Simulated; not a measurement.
**Molecular dynamics of C$_{2}$O$_{2}$**

Input file:

```yaml
crystal:
  periodic: [false, false, false]
  atoms:
    - { symbol: O, position_ang: [0.680722, 1.012314, 1.830435] }
    - { symbol: C, position_ang: [0.55193, -0.110199, 2.025442] }
    - { symbol: C, position_ang: [-0.095439, -0.06734, -1.437079] }
    - { symbol: O, position_ang: [0.577247, -0.961839, -1.764497] }
basis:
  gaussian: { orbitals: "6-31G*" }
hamiltonian:
  xc: lda
md:
  timestep: 2.0
  n_steps: 166
  ensemble: nve
  temperature: 400.0
  initial_velocities: maxwell_boltzmann
  seed: 894626
```

Command:

```bash
$ dft run input.yaml --threads 1 --pin off --max-ram 2048MiB --backend cpu --events-out ev --progress --plain --runs-dir out
```

It goes on from the last frame of an earlier run, with new velocities.

Output, in part (one step line in 6, the closing report, with atoms numbered from 0):

```
md step     0: t =     0.00 fs  T =   400.0 K  F+E_penalty+E_count = -6117.70150590 eV  E_kin = 0.103408 eV  conserved = -6117.59809790 eV  (24 SCF iters)
md step     6: t =    12.00 fs  T =   526.3 K  F+E_penalty+E_count = -6117.73836285 eV  E_kin = 0.136051 eV  conserved = -6117.60231139 eV  (27 SCF iters)
md step    12: t =    24.00 fs  T =   462.0 K  F+E_penalty+E_count = -6117.71288571 eV  E_kin = 0.119436 eV  conserved = -6117.59344990 eV  (27 SCF iters)
md step    18: t =    36.00 fs  T =   722.0 K  F+E_penalty+E_count = -6117.79026838 eV  E_kin = 0.186649 eV  conserved = -6117.60361958 eV  (28 SCF iters)
md step    24: t =    48.00 fs  T =   562.3 K  F+E_penalty+E_count = -6117.74070376 eV  E_kin = 0.145372 eV  conserved = -6117.59533166 eV  (27 SCF iters)
md step    30: t =    60.00 fs  T =   468.3 K  F+E_penalty+E_count = -6117.71954837 eV  E_kin = 0.121073 eV  conserved = -6117.59847578 eV  (28 SCF iters)
md step    36: t =    72.00 fs  T =   257.9 K  F+E_penalty+E_count = -6117.66868742 eV  E_kin = 0.066683 eV  conserved = -6117.60200485 eV  (29 SCF iters)
md step    42: t =    84.00 fs  T =   179.2 K  F+E_penalty+E_count = -6117.63965716 eV  E_kin = 0.046326 eV  conserved = -6117.59333111 eV  (28 SCF iters)
md step    48: t =    96.00 fs  T =   637.8 K  F+E_penalty+E_count = -6117.76867870 eV  E_kin = 0.164881 eV  conserved = -6117.60379750 eV  (27 SCF iters)
md step    54: t =   108.00 fs  T =   566.9 K  F+E_penalty+E_count = -6117.74199544 eV  E_kin = 0.146547 eV  conserved = -6117.59544891 eV  (27 SCF iters)
md step    60: t =   120.00 fs  T =   582.5 K  F+E_penalty+E_count = -6117.74863152 eV  E_kin = 0.150583 eV  conserved = -6117.59804858 eV  (27 SCF iters)
md step    66: t =   132.00 fs  T =   572.8 K  F+E_penalty+E_count = -6117.75046664 eV  E_kin = 0.148087 eV  conserved = -6117.60237932 eV  (28 SCF iters)
md step    72: t =   144.00 fs  T =   352.5 K  F+E_penalty+E_count = -6117.68446645 eV  E_kin = 0.091116 eV  conserved = -6117.59335070 eV  (25 SCF iters)
md step    78: t =   156.00 fs  T =   479.2 K  F+E_penalty+E_count = -6117.72755071 eV  E_kin = 0.123888 eV  conserved = -6117.60366311 eV  (27 SCF iters)
md step    84: t =   168.00 fs  T =   271.7 K  F+E_penalty+E_count = -6117.66561989 eV  E_kin = 0.070248 eV  conserved = -6117.59537177 eV  (27 SCF iters)
md step    90: t =   180.00 fs  T =   310.8 K  F+E_penalty+E_count = -6117.67832474 eV  E_kin = 0.080336 eV  conserved = -6117.59798908 eV  (27 SCF iters)
md step    96: t =   192.00 fs  T =   366.0 K  F+E_penalty+E_count = -6117.69707341 eV  E_kin = 0.094626 eV  conserved = -6117.60244784 eV  (28 SCF iters)
md step   102: t =   204.00 fs  T =   204.3 K  F+E_penalty+E_count = -6117.64613818 eV  E_kin = 0.052826 eV  conserved = -6117.59331248 eV  (27 SCF iters)
md step   108: t =   216.00 fs  T =   381.5 K  F+E_penalty+E_count = -6117.70231164 eV  E_kin = 0.098632 eV  conserved = -6117.60367952 eV  (27 SCF iters)
md step   114: t =   228.00 fs  T =   209.7 K  F+E_penalty+E_count = -6117.64962480 eV  E_kin = 0.054214 eV  conserved = -6117.59541034 eV  (27 SCF iters)
md step   120: t =   240.00 fs  T =   267.9 K  F+E_penalty+E_count = -6117.66717915 eV  E_kin = 0.069253 eV  conserved = -6117.59792605 eV  (28 SCF iters)
md step   126: t =   252.00 fs  T =   339.8 K  F+E_penalty+E_count = -6117.69037630 eV  E_kin = 0.087846 eV  conserved = -6117.60253025 eV  (28 SCF iters)
md step   132: t =   264.00 fs  T =   185.4 K  F+E_penalty+E_count = -6117.64118174 eV  E_kin = 0.047933 eV  conserved = -6117.59324878 eV  (27 SCF iters)
md step   138: t =   276.00 fs  T =   370.6 K  F+E_penalty+E_count = -6117.69950602 eV  E_kin = 0.095813 eV  conserved = -6117.60369342 eV  (27 SCF iters)
md step   144: t =   288.00 fs  T =   205.8 K  F+E_penalty+E_count = -6117.64870756 eV  E_kin = 0.053214 eV  conserved = -6117.59549369 eV  (28 SCF iters)
md step   150: t =   300.00 fs  T =   260.8 K  F+E_penalty+E_count = -6117.66522164 eV  E_kin = 0.067433 eV  conserved = -6117.59778848 eV  (28 SCF iters)
md step   156: t =   312.00 fs  T =   339.4 K  F+E_penalty+E_count = -6117.69040910 eV  E_kin = 0.087740 eV  conserved = -6117.60266878 eV  (28 SCF iters)
md step   162: t =   324.00 fs  T =   181.5 K  F+E_penalty+E_count = -6117.64005996 eV  E_kin = 0.046909 eV  conserved = -6117.59315081 eV  (28 SCF iters)
md step   166: t =   332.00 fs  T =   169.9 K  F+E_penalty+E_count = -6117.63806924 eV  E_kin = 0.043934 eV  conserved = -6117.59413507 eV  (25 SCF iters)
Total energy: -6117.63808459 eV, -224.8190529247 hartree
Atom 0 at     0.379906     0.527290     1.817287 Å, force     0.140091    -0.041958     0.406496 eV/Å
Atom 1 at     0.731227     0.431291     2.903839 Å, force    -0.139299     0.037169    -0.426252 eV/Å
Atom 2 at     0.805136    -0.117330    -2.309424 Å, force    -2.202196    -2.170513     1.662286 eV/Å
Atom 3 at     0.067366    -0.845801    -1.755892 Å, force     2.201405     2.175303    -1.642530 eV/Å
Dipole moment:    -0.023991    -0.008484    -0.023292 e Å
```

All steps were run. The conserved energy stayed within 1.4 meV per atom of its start (net change 0.99 meV per atom), so the integration is sound. A run of 0.33 ps of so small a system gives no equilibrium averages.

The same pairs are bonded in the first frame and the last. Pairs count as bonded within 1.25 times the sum of covalent radii (0.12 Å more for H–H).

Last frame:

```xyz
4
Properties=species:S:1:pos:R:3
O 0.380 0.527 1.817
C 0.731 0.431 2.904
C 0.805 -0.117 -2.309
O 0.067 -0.846 -1.756
```

Time of the run: 2.9 min on 1 CPU thread of a shared host.
